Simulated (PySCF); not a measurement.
Thioacetone, C3H6S.
SMILES with atom numbers: `[CH3:1][C:2]([CH3:3])=[S:4]` (hydrogens: H5, H6, H7 on C1; H8, H9, H10 on C3)

Method: PBE/6-31+G* geometry optimisation, gas phase in PySCF 2.14.0; density fitting, grid level 1; the optimiser is geomeTRIC in internal coordinates, started from a GFN2-xTB structure.

Step 0: E = -14034.2640 eV
```
atom  x, y, z in Å  |  force x, y, z in eV/Å
C1     -1.2450   -0.1624    0.2519   -0.069   0.067  -0.095
C2     -0.0497    0.3483   -0.4750    0.019  -0.100   0.147
C3      1.2801   -0.0640    0.0537    0.045   0.072  -0.104
S4     -0.1902    1.3056   -1.7789   -0.096   0.668  -0.910
H5     -1.2180    0.1619    1.2928    0.002   0.084   0.566
H6     -1.2464   -1.2531    0.2511   -0.011  -0.564   0.087
H7     -2.1611    0.1956   -0.2099   -0.408   0.107  -0.134
H8      2.0833    0.3585   -0.5439    0.370   0.139  -0.197
H9      1.3915    0.2656    1.0875    0.079   0.087   0.556
H10     1.3642   -1.1514    0.0481    0.069  -0.561   0.084
```

**Question.** Estimate the geometry and energy of step 1. (The exact step hangs on the optimiser's Hessian estimate; all steps are aligned on step 0, rigid shifts and turns removed.)

**Answer.** E = -14034.3218 eV, largest force 0.084 eV/Å
```
atom  x, y, z in Å  |  force x, y, z in eV/Å
C1     -1.2485   -0.1602    0.2484   -0.068  -0.027   0.040
C2     -0.0522    0.3666   -0.4991   -0.002   0.007  -0.011
C3      1.2827   -0.0614    0.0499    0.077  -0.022   0.027
S4     -0.1943    1.3378   -1.8212   -0.006   0.039  -0.052
H5     -1.2080    0.1578    1.3090    0.006  -0.007  -0.001
H6     -1.2366   -1.2680    0.2583    0.008   0.003   0.004
H7     -2.1918    0.1858   -0.1956   -0.026   0.004  -0.004
H8      2.1160    0.3503   -0.5358    0.025   0.006  -0.008
H9      1.3851    0.2628    1.1044   -0.007  -0.006   0.000
H10     1.3565   -1.1668    0.0590   -0.006   0.002   0.006
```

The energy changes by -0.0578 eV. The first-order estimate −F·Δx gives -0.1107 eV and the mean of the old and new forces, exact on a quadratic surface, -0.0581 eV. The step makes an angle of 44° with the force vector and moves no atom by more than 0.053 Å.

What follows is the cost of the whole optimisation. On one thread, AMD EPYC 9R45 (x86_64), no GPU, shared host with 96 logical CPUs at a one-minute load of 18, this took 7.6 s of wall time and 0.39 GiB of memory at its peak.
